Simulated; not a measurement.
## Chalcopyrite CdSiAs2 (structure not from a measured cell): smallest direct gap on the k points sampled by level of theory

No measured value is used here.

```tsv
level (code)	value (eV)
LDA	0.47
PBE+SOC	0.63
PBEsol+SOC	0.56
r²SCAN+SOC	1.11
HSE06+SOC	1.45
```

Computed values are for a static lattice. Spin–orbit coupling is included only where a level's name says +SOC; with heavier elements it mostly lowers gaps and can invert bands.  Values are at the PBEsol cell. Cutoffs and k meshes differ between the levels. The program's density-functional and Hartree–Fock values are scalar-relativistic unless marked +SOC, with PAW data made under PBE.

The program is a code for electronic structure.
